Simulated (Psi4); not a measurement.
# DSD-PBEP86/aug-cc-pVDZ (density fitting for correlation) run of CH5OSi− (SMILES CO[SiH2-])

Aim: the energy change on altering one bond length of CH5OSi− at DSD-PBEP86/aug-cc-pVDZ (density fitting for correlation), from 2 runs. 

Program for the calculation: Psi4 1.11.

2 further runs of the same task are left out: 2 set aside as unsound or not needed.

### 1 The structure to begin with

CH5OSi−: 8 atoms, total charge -1, spin state singlet. SMILES: `CO[SiH2-]`. Geometry: relaxed at GFN2-xTB. This is one conformer, not always the lowest.

Bond lengths: C1–O2 1.342 Å, O2–Si3 1.753 Å, C1–H4 1.110 Å, C1–H5 1.109 Å, C1–H6 1.105 Å, Si3–H7 1.526 Å, Si3–H8 1.497 Å. Angles: C1–O2–Si3 113.7°, O2–C1–H4 112.5°, O2–C1–H5 112.8°, O2–C1–H6 110.5°, O2–Si3–H7 99.1°, O2–Si3–H8 94.0°, H4–C1–H5 105.9°, H4–C1–H6 107.6°, H5–C1–H6 107.3°, H7–Si3–H8 100.4°.

### 2 A single-point energy at DSD-PBEP86/aug-cc-pVDZ (density fitting for correlation)

The input, run.py:

```python
import numpy as np
from ase.calculators.psi4 import Psi4
from ase import Atoms

atoms = Atoms(['C', 'O', 'Si', 'H', 'H', 'H', 'H', 'H'], positions=[
    [-0.497110, 0.956740, -0.216970],
    [-0.599520, -0.211900, 0.434560],
    [0.471770, -1.456200, -0.179060],
    [-0.757450, 0.867050, -1.292030],
    [0.528880, 1.376040, -0.187260],
    [-1.172130, 1.709050, 0.229470],
    [1.807550, -0.853630, 0.245430],
    [0.218010, -2.387140, 0.965870],
])
calc = Psi4(atoms=atoms, method='dsd-pbep86', basis='aug-cc-pVDZ', memory='1600MB', num_threads=1, charge=-1, multiplicity=1, label='calc', reference='rks')
calc.psi4.set_options({'puream': True, 'e_convergence': 1e-09, 'd_convergence': 1e-08, 'scf_type': 'pk', 'dft_radial_points': 99, 'dft_spherical_points': 590, 'num_frozen_docc': 7})
atoms.calc = calc

print(f'energy: {atoms.get_potential_energy():.6f} eV')
```

Launch:

```sh
$ python run.py
```

calc.dat:

```text
[...]
  Running in c1 symmetry.
[...]
  Nuclear repulsion =  109.168226568381385
[...]
  Multiplicity = 1
[...]
  Nalpha       = 17
  Nbeta        = 17
[...]
    Number of basis functions: 118
[...]
   @RKS iter   1:  -404.88967499329078   -5.07523e-01   4.85630e-03 ADIIS/DIIS
[...]
   @RKS iter  12:  -405.07766145171041   -7.56017e-12   2.46559e-09 DIIS
[...]
    Orbital Energies [Eh]
    ---------------------
    Doubly Occupied:
       1A    -67.632633     2A    -19.861603     3A    -10.740653
       4A     -5.612867     5A     -3.803210     6A     -3.801819
       7A     -3.799870     8A     -1.058334     9A     -0.657928
      10A     -0.463553    11A     -0.396213    12A     -0.388972
      13A     -0.326816    14A     -0.227816    15A     -0.211934
      16A     -0.188282    17A     -0.038074
[...]
  @RKS Final Energy:  -405.07766145171041
   => Energetics <=
    Nuclear Repulsion Energy =            109.1682265683813853
    One-Electron Energy =                -782.5776446323329765
    Two-Electron Energy =                 278.8553883514221639
    DFT Exchange-Correlation Energy =     -10.5236317391810434
    Empirical Dispersion Energy =           0.0000000000000000
    VV10 Nonlocal Energy =                  0.0000000000000000
    Total Energy =                       -405.0776614517104122
[...]
 Multipole Moments:
 ------------------------------------------------------------------------------------
     Multipole            Electronic (a.u.)      Nuclear  (a.u.)        Total (a.u.)
 ------------------------------------------------------------------------------------
 L = 1.  Multiply by 2.5417464519 to convert [e a0] to [Debye]
 Dipole X            :         -1.3058018            0.7265623           -0.5792395
 Dipole Y            :         -1.5997231            3.1012796            1.5015565
 Dipole Z            :          0.3696167            0.0162552            0.3858718
 Magnitude           :                                                    1.6550189
[...]
```

Standard output:

```text
energy: -11029.592268 eV
```

Wall time 68 s (1 thread of AMD EPYC 7R43 (Zen 3), shared host); peak memory 0.84 GiB.

### 3 The distorted shape

The input, job.in:

```
memory 1.6 GB

molecule mol {
  -1 1
  C     -1.317930     0.621288    -0.240739
  O     -1.420340    -0.547352     0.410791
  Si    -0.349050    -1.791652    -0.202829
  H     -1.578270     0.531598    -1.315799
  H      0.528880     1.376040    -0.187260
  H     -1.992950     1.373598     0.205701
  H      0.986730    -1.189082     0.221661
  H     -0.602810    -2.722592     0.942101
  symmetry c1
}

set basis aug-cc-pVDZ
set puream true
set e_convergence 1e-09
set d_convergence 1e-08
set scf_type pk
set dft_radial_points 99
set dft_spherical_points 590
set num_frozen_docc 7

e, wfn = energy('dsd-pbep86', return_wfn=True)
```

Launch:

```sh
$ psi4 -n 1 job.in job.out
```

job.out:

```text
[...]
  Running in c1 symmetry.
[...]
  Nuclear repulsion =  106.778304498135327
[...]
  Multiplicity = 1
[...]
  Nalpha       = 17
  Nbeta        = 17
[...]
    Number of basis functions: 118
[...]
   @RKS iter   1:  -404.71793013130446   -6.14649e-01   5.07565e-03 ADIIS/DIIS
[...]
   @RKS iter  12:  -404.96386807364172   -6.28688e-11   8.87314e-09 DIIS
[...]
    Orbital Energies [Eh]
    ---------------------
    Doubly Occupied:
       1A    -67.643527     2A    -19.916073     3A    -10.822055
       4A     -5.624418     5A     -3.815053     6A     -3.812985
       7A     -3.811161     8A     -1.099598     9A     -0.661436
      10A     -0.481682    11A     -0.426592    12A     -0.386228
      13A     -0.315481    14A     -0.260586    15A     -0.205625
      16A     -0.151899    17A     -0.050777
[...]
  @RKS Final Energy:  -404.96386807364172
   => Energetics <=
    Nuclear Repulsion Energy =            106.7783044981353271
    One-Electron Energy =                -777.0600447725910271
    Two-Electron Energy =                 275.7851297141326086
    DFT Exchange-Correlation Energy =     -10.4672575133186232
    Empirical Dispersion Energy =           0.0000000000000000
    VV10 Nonlocal Energy =                  0.0000000000000000
    Total Energy =                       -404.9638680736417200
[...]
 Multipole Moments:
 ------------------------------------------------------------------------------------
     Multipole            Electronic (a.u.)      Nuclear  (a.u.)        Total (a.u.)
 ------------------------------------------------------------------------------------
 L = 1.  Multiply by 2.5417464519 to convert [e a0] to [Debye]
 Dipole X            :         -2.7937420            1.4321399           -1.3616022
 Dipole Y            :         -2.6849981            3.3896344            0.7046364
 Dipole Z            :          0.3091657            0.0366870            0.3458528
 Magnitude           :                                                    1.5716510
[...]
```

Wall time 65 s (1 thread of AMD EPYC 7R43 (Zen 3), shared host); peak memory 0.82 GiB.

### 4 Results

Level: DSD-PBEP86/aug-cc-pVDZ (density fitting for correlation), 7 core orbitals frozen.

| quantity | value |
| --- | --- |
| first shape: total energy | -405.33004 Eh |
| first shape: HOMO energy (SCF part's orbitals) | -1.04 eV |
| first shape: LUMO energy (SCF part's orbitals) | 3.49 eV |
| first shape: HOMO–LUMO gap (to an unbound level, set by the basis) | 4.53 eV |
| distorted shape: total energy | -405.22882 Eh |
| distorted shape: HOMO energy (SCF part's orbitals) | -1.38 eV |
| distorted shape: LUMO energy (SCF part's orbitals) | 3.40 eV |
| distorted shape: HOMO–LUMO gap (to an unbound level, set by the basis) | 4.78 eV |
| energy change with the C1–H5 bond stretched from 1.109 to 1.996 Å | 2.755 eV |

In words: With the C1–H5 bond stretched from 1.109 to 1.996 Å the energy rises by 2.75 eV (266 kJ/mol). The first shape isn't relaxed at this level, so the change isn't measured from a minimum.
